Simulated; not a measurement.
bcc Ta, treated with PBE (PAW).

Settings: plane-wave cutoff 520 eV, 28×28×28 k mesh, Fermi–Dirac smearing of 0.057 eV (set automatically), scalar-relativistic PAW data made under PBE.

Computed at the level's own relaxed cell.

Hill averages of the elastic tensor: K = 194.2 GPa, G = 63.4 GPa. Volume 18.282 Å³/atom, mean atomic mass 180.948 u.

Q: Work out the density, the sound velocities of a polycrystal and the elastic Debye temperature, and Pugh's ratio at this level.

A: ρ = 1.66054 × 180.948/18.282 = 16.435 g/cm³. v_l = √[(K + 4G/3)/ρ] = 4.118 km/s and v_t = √(G/ρ) = 1.964 km/s. The mean follows from 3/v_m³ = 1/v_l³ + 2/v_t³: v_m = 2.209 km/s. Θ_D = (ħ/k_B) v_m (6π²/V)^(1/3) = 76.38 K Å s/km × 2.209 × 1.4796 Å⁻¹ = 250 K, counting all atoms of the cell. K/G = 3.06, to be set beside Pugh's rough bound of 1.75 between brittle and ductile metals.

Note: shear constants of such metals converge slowly with the k mesh.
